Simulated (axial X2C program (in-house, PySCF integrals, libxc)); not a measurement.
# All-electron X2C curves of PNa

What are the state, bond length, wavenumber and bond energy of PNa, and what does spin–orbit coupling change?

The runs use an in-house X2C program for linear molecules on PySCF integrals; all-electron X2C, P dyall-v3z, Na dyall-cv3z.

All values are calculated.

### Step 1. The job

The input, task.json:

```json
{
 "zs": [
  15,
  11
 ],
 "q": 0,
 "bas": [
  "dyall-v3z",
  "dyall-cv3z"
 ],
 "levels": [
  "PBE0",
  "HF",
  "B97-3"
 ],
 "cc": true,
 "r0": 2.62,
 "thr": -2.0,
 "nmax": 90,
 "npts": 10,
 "nst": 2,
 "ntry": 6
}
```

Keys: zs atomic numbers; q charge; bas basis sets; levels methods (HF also brings MP2); cc coupled cluster on or off; r0 starting distance in Å; thr threshold in hartree for freezing inner shells (an s shell follows its p shell); nmax most natural virtual spinors; npts points asked for on the curve; nst determinants followed; ntry starts of the search.

Launch:

```
$ python so2c.py task.json out
```

Spin-free means the one-electron spin-free X2C Hamiltonian; two-component (2c) means X2C with spin–orbit coupling and atomic mean-field two-electron Coulomb and Gaunt terms. Basis: P dyall-v3z contracted to [8s7p2d1f], Na dyall-cv3z contracted to [9s8p5d2f]; Gaussian nuclei, density fitting. Masses: P 30.974 u, Na 22.990 u.

Notation: σ, π±, δ± give the projection m of an orbital's angular momentum (0, ±1, ±2), α and β its spin, Λ and M_S the sums; ω is the projection of a spinor's total angular momentum and Ω the sum. Logs are in hartree.

The results follow Hamiltonian by Hamiltonian and level by level.

### Step 2. Which state to follow

Determinants are compared with PBE0 at 2.620 Å.

Spin-free determinants:

```tsv
ΔE (eV)	state	open shells
0.00	M_S = 1, Λ = 0	beyond closed shells: π+α, π-α
0.80	M_S = 1, Λ = 1	beyond closed shells: σα, π+α, π+β, π-α
0.99	M_S = 0, Λ = 0	beyond closed shells: π+β, π-α
0.99	M_S = 0, Λ = 2	beyond closed shells: π+α, π+β
1.07	M_S = 0, Λ = 1	beyond closed shells: σβ, π+α, π+β, π-α
1.90	M_S = 2, Λ = 0	beyond closed shells: 2 × σα, π+α, π-α
2.61	M_S = 0, Λ = 0	beyond closed shells: 2 × σβ, π+α, π-α
```

Two-component determinants:

```csv
ΔE (eV),state,open shells
0.00,Ω = 1,"excess of +ω over −ω: ω = -1/2, ω = 3/2"
0.78,Ω = 2,"excess of +ω over −ω: ω = 1/2, ω = 3/2"
0.97,Ω = 0,closed shell
1.02,Ω = 0,closed shell
1.08,Ω = 1,excess of +ω over −ω: 2 × ω = 1/2
2.61,Ω = 0,"excess of +ω over −ω: 3 × ω = 1/2, ω = -3/2"
3.50,Ω = 3,excess of +ω over −ω: 2 × ω = 3/2
```

### Step 3. PBE0, spin-free

State followed: M_S = 1, Λ = 0 (beyond closed shells: π+α, π-α). The scan is laid around 2.659 Å, a first estimate of the minimum, and this SCF restarts from the orbitals of the search.

Output at 2.659 Å:

```text
spin-free X2C-1e  PBE0
basis functions 118  fitting functions 616  grid points 4363
iter        total energy     max residual
   1       -504.377476481     2.56e-01
   2       -504.414890734     1.40e-03
   3       -504.414925150     7.19e-04
   4       -504.414933194     3.50e-04
   5       -504.414934761     6.55e-05
   6       -504.414934853     4.64e-05
   7       -504.414934905     1.70e-05
   8       -504.414934916     5.45e-06
   9       -504.414934916     2.45e-06
converged
one-electron -767.69125882  Coulomb 268.00727359  exact exchange -9.18928215  xc functional -28.37891455  nuclear repulsion 32.83724701
```

Along the bond, energies from the lowest point:

```
R (Å)  E (eV)  μ (D)  HOMO (eV)  LUMO (eV)  iterations
2.313  0.3298   6.54      -4.60      -1.78          10
2.420  0.1368   6.77      -4.58      -1.70           9
2.499  0.0537   6.93      -4.56      -1.64           9
2.579  0.0113   7.09      -4.53      -1.60           9
2.659  0.0000   7.23      -4.50      -1.60           9
2.752  0.0171   7.38      -4.46      -1.66           9
2.845  0.0582   7.51      -4.41      -1.72           9
2.965  0.1351   7.63      -4.35      -1.80          10
3.111  0.2512   7.69      -4.28      -1.90          10
3.324  0.4345   7.52      -4.18      -2.02          11
```

Dipoles are positive if Na is the positive end.

Outer orbitals at the reference distance:

```json
{"symmetry": "π+β", "occupied": "yes", "ε (eV)": "-32.26", "atomic character": "100% Na p"}
{"symmetry": "π-β", "occupied": "yes", "ε (eV)": "-32.26", "atomic character": "100% Na p"}
{"symmetry": "π-α", "occupied": "yes", "ε (eV)": "-32.26", "atomic character": "100% Na p"}
{"symmetry": "π+α", "occupied": "yes", "ε (eV)": "-32.26", "atomic character": "100% Na p"}
{"symmetry": "σβ", "occupied": "yes", "ε (eV)": "-32.21", "atomic character": "100% Na p"}
{"symmetry": "σα", "occupied": "yes", "ε (eV)": "-32.20", "atomic character": "100% Na p"}
{"symmetry": "σα", "occupied": "yes", "ε (eV)": "-14.51", "atomic character": "83% P s, 8% Na p, 5% Na d"}
{"symmetry": "σβ", "occupied": "yes", "ε (eV)": "-12.10", "atomic character": "82% P s, 8% Na p, 5% Na d"}
{"symmetry": "π-α", "occupied": "yes", "ε (eV)": "-5.65", "atomic character": "92% P p, 4% Na d, 4% Na p"}
{"symmetry": "π+α", "occupied": "yes", "ε (eV)": "-5.65", "atomic character": "92% P p, 4% Na d, 4% Na p"}
{"symmetry": "σα", "occupied": "yes", "ε (eV)": "-5.18", "atomic character": "81% P p, 13% Na s, 4% Na p"}
{"symmetry": "σβ", "occupied": "yes", "ε (eV)": "-4.50", "atomic character": "74% P p, 21% Na s, 3% Na p"}
{"symmetry": "σβ", "occupied": "no", "ε (eV)": "-1.60", "atomic character": "60% Na s, 28% Na p, 11% P p"}
{"symmetry": "σα", "occupied": "no", "ε (eV)": "-1.56", "atomic character": "70% Na s, 22% Na p, 6% P p"}
{"symmetry": "π+β", "occupied": "no", "ε (eV)": "-1.55", "atomic character": "76% P p, 19% Na p, 4% Na d"}
{"symmetry": "π-β", "occupied": "no", "ε (eV)": "-1.55", "atomic character": "76% P p, 19% Na p, 4% Na d"}
```

PBE0 fields in the half plane through the axis: z from -2.4 to 4.8 Å across, distance from the axis 0.15 to 2.25 Å upwards; P lies at z = 0 and Na at z = 2.659 Å; the ELF is damped to zero where the density is low.

log10 density (e/bohr³). Ten even steps from '0' (-4.50 ) to '9' (1.15 ):
```
0011222222222222211110000
0112233333333222222111000
1122333444433333222211100
1223344444444333333221110
2233445555554444444322111
2334455666555445555432211
2334556676655556777543211
2344566898665556898643211
```

ELF. Ten even steps from '0' (0.00 ) to '9' (0.94 ):
```
0000112222222222110000000
0001344444444444211000000
0024566666666653100000000
0246788887777740000000000
1467899988888710000000000
2578999757899600454100000
3689996020699404898510000
4789991768199307829720000
```

Re = 2.652 Å, ωe = 282.2 cm⁻¹, ωexe = 1.44 cm⁻¹, Be = 0.1816 cm⁻¹, De = 1.34 eV, μ = 7.22 D.

### Step 4. HF, spin-free

The SCF at the reference distance of 2.659 Å:

```text
spin-free X2C-1e  HF
basis functions 118  fitting functions 616  grid points 4363
iter        total energy     max residual
   1       -503.603866798     1.20e-01
   2       -503.614887539     5.12e-03
   3       -503.615394465     3.28e-03
   4       -503.615449658     1.11e-03
   5       -503.615456620     2.00e-04
   6       -503.615457563     1.47e-04
   7       -503.615457918     6.96e-05
   8       -503.615458120     5.94e-05
   9       -503.615458299     6.26e-05
  10       -503.615458400     4.62e-05
  11       -503.615458431     1.10e-05
  12       -503.615458435     5.12e-06
  13       -503.615458436     2.09e-06
converged
one-electron -767.72177742  Coulomb 268.09264340  exact exchange -36.82357142  xc functional 0.00000000  nuclear repulsion 32.83724701
```

No constants are quoted: the solution changes its character somewhere along the scan, so the fit is set aside.

### Step 5. B97-3, spin-free

The SCF at the reference distance of 2.659 Å:

```text
spin-free X2C-1e  B97-3
basis functions 118  fitting functions 616  grid points 4363
iter        total energy     max residual
   1       -504.579234368     1.15e-02
   2       -504.579855003     1.28e-03
   3       -504.579884100     5.98e-04
   4       -504.579891748     4.28e-04
   5       -504.579893478     1.28e-04
   6       -504.579893800     8.14e-05
   7       -504.579893848     2.74e-05
   8       -504.579893858     7.70e-06
   9       -504.579893859     1.88e-06
converged
one-electron -767.74344933  Coulomb 268.06550257  exact exchange -9.89990931  xc functional -27.83928480  nuclear repulsion 32.83724701
```

Re = 2.654 Å, ωe = 286.2 cm⁻¹, ωexe = 1.5 cm⁻¹, Be = 0.1814 cm⁻¹, De = 1.50 eV, μ = 7.47 D.

### Step 6. Correlated methods, spin-free

Correlated methods: 14 electrons correlated (frozen shells, counted by type: P 2 s, 1 p; Na 1 s), 190 virtual spinors in MP2, 90 natural virtuals in coupled cluster.

Output of the correlated part at 2.659 Å:

```text
correlated 14  virtual 190  natural virtual 90  E(MP2) -0.384485885  MP2 remainder -0.021867888
iter   CCSD correlation   residual
   1     -0.380277723   9.72e-02
   2     -0.387366038   3.27e-02
   3     -0.387454140   9.64e-03
   4     -0.387541020   4.08e-03
   5     -0.387553562   1.96e-03
   6     -0.387543171   9.24e-04
   7     -0.387549008   2.83e-04
   8     -0.387547847   8.74e-05
   9     -0.387547610   3.10e-05
  10     -0.387547938   1.15e-05
  11     -0.387547997   4.86e-06
  12     -0.387548056   1.94e-06
  13     -0.387548064   7.96e-07
(T) -0.008581983  T1 0.0123  D1 0.0342  max T2 0.078
```

T1 in the output is the amplitude norm over the root of the electron number; divide by √2 for the Lee–Taylor value.

MP2: No constants are quoted: the reference changes its character somewhere along the scan, so the fit is set aside.

CCSD: No constants are quoted: the reference changes its character somewhere along the scan, so the fit is set aside.

CCSD(T): No constants are quoted: the reference changes its character somewhere along the scan, so the fit is set aside.

### Step 7. A higher determinant, spin-free

State: M_S = 1, Λ = 1 (beyond closed shells: σα, π+α, π+β, π-α).

Output at the reference distance:

```text
spin-free X2C-1e  PBE0
basis functions 118  fitting functions 616  grid points 4363
iter        total energy     max residual
   1       -504.350997081     2.25e-01
   2       -504.385034298     1.29e-03
   3       -504.385058272     7.43e-04
   4       -504.385068984     2.00e-04
   5       -504.385069489     7.24e-05
   6       -504.385069526     3.32e-05
   7       -504.385069534     7.42e-06
converged
one-electron -767.41374631  Coulomb 267.74357663  exact exchange -9.18617620  xc functional -28.36597066  nuclear repulsion 32.83724701
```

```
R (Å)  E above the lowest PBE0 point (eV)
2.313                               0.925
2.420                               0.819
2.499                               0.788
2.579                               0.789
2.659                               0.813
2.752                               0.863
2.845                               0.931
2.965                               1.035
3.111                               1.178
```

Re = 2.537 Å, ωe = 297.1 cm⁻¹, ωexe = 1.43 cm⁻¹, Be = 0.1984 cm⁻¹, μ = 8.19 D. Te = 0.79 eV.

### Step 8. The spin-free curves together

Energy (eV) of the followed determinant, spin-free, from each level's lowest point:

```csv
R (Å),PBE0,HF (jumps),MP2 (its reference jumps),CCSD (its reference jumps),CCSD(T) (its reference jumps),B97-3
2.313,0.330,0.415,0.334,n/a,n/a,0.339
2.420,0.137,0.187,0.139,0.140,0.139,0.142
2.499,0.054,0.084,0.055,0.055,0.055,0.056
2.579,0.011,0.025,0.011,0.012,0.012,0.012
2.659,0.000,0.000,0.000,0.000,0.000,0.000
2.752,0.017,0.004,0.018,0.017,0.018,0.017
2.845,0.058,0.031,0.067,0.061,0.062,0.059
2.965,0.135,0.081,0.198,0.159,0.164,0.138
3.111,0.251,0.130,0.403,n/a,n/a,0.259
3.324,0.434,0.178,0.609,n/a,n/a,0.454
```

### Step 9. PBE0, 2c

State followed: Ω = 1 (excess of +ω over −ω: ω = -1/2, ω = 3/2). The scan is laid around 2.659 Å, a first estimate of the minimum, and this SCF restarts from the orbitals of the search.

Output at 2.659 Å:

```text
two-component X2C + atomic mean field  PBE0
basis functions 118  fitting functions 616  grid points 4363
iter        total energy     max residual
   1       -504.314899848     2.56e-01
   2       -504.352340847     1.40e-03
   3       -504.352375380     7.19e-04
   4       -504.352383390     3.49e-04
   5       -504.352384941     7.52e-05
   6       -504.352385036     5.18e-05
   7       -504.352385089     1.62e-05
   8       -504.352385101     5.11e-06
   9       -504.352385101     2.32e-06
converged
one-electron -767.52311530  Coulomb 267.95733721  exact exchange -9.18757908  xc functional -28.37361163  nuclear repulsion 32.83724701  atomic mean-field constant -0.06266331
```

Along the bond, energies from the lowest point:

| R (Å) | E (eV) | μ (D) | HOMO (eV) | LUMO (eV) | iterations |
| --- | --- | --- | --- | --- | --- |
| 2.313 | 0.3303 | 6.54 | -4.60 | -1.79 | 10 |
| 2.420 | 0.1372 | 6.77 | -4.58 | -1.71 | 9 |
| 2.499 | 0.0539 | 6.93 | -4.56 | -1.65 | 9 |
| 2.579 | 0.0114 | 7.08 | -4.53 | -1.61 | 9 |
| 2.659 | 0.0000 | 7.23 | -4.50 | -1.60 | 9 |
| 2.752 | 0.0170 | 7.38 | -4.46 | -1.66 | 9 |
| 2.845 | 0.0581 | 7.51 | -4.41 | -1.72 | 9 |
| 2.965 | 0.1348 | 7.63 | -4.35 | -1.80 | 10 |
| 3.111 | 0.2509 | 7.69 | -4.28 | -1.90 | 10 |
| 3.324 | 0.4340 | 7.52 | -4.18 | -2.02 | 11 |

Dipoles are positive if Na is the positive end.

Outer spinors at the reference distance:

```tsv
ω	occupied	ε (eV)	atomic character	λ mixture
1/2	yes	-32.34	100% Na p	80% π, 20% σ
-1/2	yes	-32.34	100% Na p	78% π, 22% σ
-3/2	yes	-32.20	100% Na p	100% π
3/2	yes	-32.19	100% Na p	100% π
-1/2	yes	-32.16	100% Na p	78% σ, 22% π
1/2	yes	-32.15	100% Na p	80% σ, 20% π
1/2	yes	-14.52	83% P s, 8% Na p, 5% Na d	100% σ
-1/2	yes	-12.10	82% P s, 8% Na p, 5% Na d	100% σ
-1/2	yes	-5.67	92% P p, 4% Na d, 4% Na p	100% π
3/2	yes	-5.63	92% P p, 4% Na d, 4% Na p	100% π
1/2	yes	-5.18	81% P p, 13% Na s, 4% Na p	100% σ
-1/2	yes	-4.50	74% P p, 21% Na s, 3% Na p	100% σ
-1/2	no	-1.60	60% Na s, 28% Na p, 11% P p	100% σ
1/2	no	-1.57	55% P p, 21% Na s, 20% Na p	70% π, 30% σ
1/2	no	-1.55	49% Na s, 28% P p, 21% Na p	70% σ, 30% π
-3/2	no	-1.54	76% P p, 19% Na p, 4% Na d	100% π
```

PBE0 fields in the half plane through the axis: z from -2.4 to 4.8 Å across, distance from the axis 0.15 to 2.25 Å upwards; P lies at z = 0 and Na at z = 2.659 Å; the ELF is damped to zero where the density is low.

log10 density (e/bohr³). Ten even steps from '0' (-4.50 ) to '9' (1.15 ):
```
0011222222222222211110000
0112233333333222222111000
1122333444433333222211100
1223344444444333333221110
2233445555554444444322111
2334455666555445555432211
2334556676655556777543211
2344566898665556898643211
```

ELF. Ten even steps from ' ' (0.00 ) to '@' (0.94 ):
```
        ....::::::::::::::::::::....              
      ..--======================::....            
    ::==++******************++--..                
  ::==**##%%%%%%%%##########==                    
..==**##%%@@@@@@%%%%%%%%%%##..                    
::++##%%@@@@@@##++##%%@@@@**    ==++==..          
--**%%@@@@@@**  ::  **@@@@==  ==%%@@%%++..        
==##%%@@@@@@..##**%%..@@@@--  ##%%::@@##::        
```

Re = 2.653 Å, ωe = 282.1 cm⁻¹, ωexe = 1.44 cm⁻¹, Be = 0.1815 cm⁻¹, De = 1.34 eV, μ = 7.21 D.

### Step 10. HF, 2c

The SCF at the reference distance of 2.659 Å:

```text
two-component X2C + atomic mean field  HF
basis functions 118  fitting functions 616  grid points 4363
iter        total energy     max residual
   1       -503.541510716     1.20e-01
   2       -503.552528263     5.12e-03
   3       -503.553035519     3.28e-03
   4       -503.553090926     1.11e-03
   5       -503.553098066     1.97e-04
   6       -503.553099146     1.60e-04
   7       -503.553099655     7.93e-05
   8       -503.553100004     6.43e-05
   9       -503.553100318     7.47e-05
  10       -503.553100488     5.61e-05
  11       -503.553100536     1.38e-05
  12       -503.553100545     7.29e-06
  13       -503.553100547     6.67e-06
  14       -503.553100549     5.20e-06
  15       -503.553100551     5.78e-06
  16       -503.553100552     4.38e-06
  17       -503.553100553     1.55e-06
converged
one-electron -767.55364422  Coulomb 268.04271067  exact exchange -36.81675070  xc functional 0.00000000  nuclear repulsion 32.83724701  atomic mean-field constant -0.06266331
```

No constants are quoted: the solution changes its character somewhere along the scan, so the fit is set aside.

### Step 11. B97-3, 2c

The SCF at the reference distance of 2.659 Å:

```text
two-component X2C + atomic mean field  B97-3
basis functions 118  fitting functions 616  grid points 4363
iter        total energy     max residual
   1       -504.516694287     1.15e-02
   2       -504.517314906     1.28e-03
   3       -504.517344137     5.98e-04
   4       -504.517351906     4.29e-04
   5       -504.517353681     1.30e-04
   6       -504.517354019     8.40e-05
   7       -504.517354071     2.82e-05
   8       -504.517354082     7.37e-06
   9       -504.517354084     3.33e-06
converged
one-electron -767.57520890  Coulomb 268.01545323  exact exchange -9.89806988  xc functional -27.83411224  nuclear repulsion 32.83724701  atomic mean-field constant -0.06266331
```

Re = 2.654 Å, ωe = 286.2 cm⁻¹, ωexe = 1.5 cm⁻¹, Be = 0.1813 cm⁻¹, De = 1.49 eV, μ = 7.47 D.

### Step 12. Correlated methods, 2c

Correlated methods: 14 electrons correlated (frozen shells, counted by type: P 2 s, 1 p; Na 1 s), 190 virtual spinors in MP2, 90 natural virtuals in coupled cluster.

Output of the correlated part at 2.659 Å:

```text
correlated 14  virtual 190  natural virtual 90  E(MP2) -0.384451237  MP2 remainder -0.021896510
iter   CCSD correlation   residual
   1     -0.380223612   9.72e-02
   2     -0.387312674   3.27e-02
   3     -0.387400965   9.65e-03
   4     -0.387487920   4.08e-03
   5     -0.387500481   1.96e-03
   6     -0.387490092   9.26e-04
   7     -0.387495946   2.85e-04
   8     -0.387494768   9.18e-05
   9     -0.387494514   3.80e-05
  10     -0.387494850   2.06e-05
  11     -0.387494924   1.42e-05
  12     -0.387495038   9.76e-06
  13     -0.387495025   5.93e-06
(T) -0.008582174  T1 0.0124  D1 0.0342  max T2 0.078
```

MP2: No constants are quoted: the reference changes its character somewhere along the scan, so the fit is set aside.

CCSD: No constants are quoted: the reference changes its character somewhere along the scan, so the fit is set aside.

CCSD(T): No constants are quoted: the reference changes its character somewhere along the scan, so the fit is set aside.

### Step 13. A higher determinant, 2c

State: Ω = 2 (excess of +ω over −ω: ω = 1/2, ω = 3/2).

Output at the reference distance:

```text
two-component X2C + atomic mean field  PBE0
basis functions 118  fitting functions 616  grid points 4363
iter        total energy     max residual
   1       -504.288895746     2.25e-01
   2       -504.322961802     1.29e-03
   3       -504.322985940     7.24e-04
   4       -504.322995895     2.07e-04
   5       -504.322996435     7.40e-05
   6       -504.322996476     3.45e-05
   7       -504.322996488     8.99e-06
   8       -504.322996491     7.31e-06
converged
one-electron -767.25045704  Coulomb 267.69812830  exact exchange -9.18448985  xc functional -28.36076160  nuclear repulsion 32.83724701  atomic mean-field constant -0.06266331
```

| R (Å) | E above the lowest PBE0 point (eV) |
| --- | --- |
| 2.313 | 0.912 |
| 2.420 | 0.807 |
| 2.499 | 0.776 |
| 2.579 | 0.776 |
| 2.659 | 0.800 |
| 2.752 | 0.850 |
| 2.845 | 0.918 |
| 2.965 | 1.022 |
| 3.111 | 1.152 |

No constants are quoted: the solution changes its character somewhere along the scan, so the fit is set aside.

### Step 14. The 2c curves together

Energy (eV) of the followed determinant, 2c, from each level's lowest point:

```
R (Å)   PBE0  HF (jumps)  MP2 (its reference jumps)  CCSD (its reference jumps)  CCSD(T) (its reference jumps)  B97-3
2.313  0.330       0.415                      0.335                         n/a                            n/a  0.340
2.420  0.137       0.187                      0.139                       0.141                          0.139  0.142
2.499  0.054       0.084                      0.055                       0.056                          0.055  0.056
2.579  0.011       0.025                      0.012                       0.012                          0.012  0.012
2.659  0.000       0.000                      0.000                       0.000                          0.000  0.000
2.752  0.017       0.004                      0.018                       0.017                          0.017  0.017
2.845  0.058       0.031                      0.067                       0.060                          0.062  0.059
2.965  0.135       0.081                      0.198                       0.157                          0.162  0.138
3.111  0.251       0.130                      0.403                         n/a                            n/a  0.259
3.324  0.434       0.178                      0.609                         n/a                            n/a  0.453
```

The whole job took 89 s on 1 thread of Arm Neoverse V2, shared host; peak memory 0.82 GiB.

### Step 15. Constants

Lowest determinant that the search found at its distance, spin-free: M_S = 1, Λ = 0 (beyond closed shells: π+α, π-α).

Lowest determinant that the search found at its distance, 2c: Ω = 1 (excess of +ω over −ω: ω = -1/2, ω = 3/2).

| Hamiltonian | level | Re (Å) | ωe (cm⁻¹) | De (eV) | μ (D) |
| --- | --- | --- | --- | --- | --- |
| spin-free | PBE0 | 2.652 | 282.2 | 1.34 | 7.22 |
| spin-free | B97-3 | 2.654 | 286.2 | 1.50 | 7.47 |
| 2c | PBE0 | 2.653 | 282.1 | 1.34 | 7.21 |
| 2c | B97-3 | 2.654 | 286.2 | 1.49 | 7.47 |

Dipoles are positive if Na is the positive end. No constants: spin-free HF (the solution changes its character somewhere along the scan, so the fit is set aside); spin-free MP2 (the reference changes its character somewhere along the scan, so the fit is set aside); spin-free CCSD (the reference changes its character somewhere along the scan, so the fit is set aside); spin-free CCSD(T) (the reference changes its character somewhere along the scan, so the fit is set aside); 2c HF (the solution changes its character somewhere along the scan, so the fit is set aside); 2c MP2 (the reference changes its character somewhere along the scan, so the fit is set aside); 2c CCSD (the reference changes its character somewhere along the scan, so the fit is set aside); 2c CCSD(T) (the reference changes its character somewhere along the scan, so the fit is set aside).

Time per point (s) on 1 thread of Arm Neoverse V2, shared host (2c runs); the times are rough: PBE0 0.2, B97-3 0.21.

What this shows: At PBE0, going from spin-free to two-component changes Re by 0 mÅ, ωe by 0.0 %, which is small (part of it comes from the scalar share of the two-electron terms). De moves by 0.00 eV; both De rest on single-determinant atoms, which can miss part of an open shell's spin–orbit lowering.

De refers to P + Na, each in the lowest determinant found, which need not be this curve's own limit. The state is a single determinant with fixed occupations, the lowest that a limited PBE0 search found. Dissociation energies refer to the lowest single-determinant-based atoms at the same level and basis. Density functionals use the spin component along the axis (collinear). With several unpaired electrons one determinant need not be a pure state.
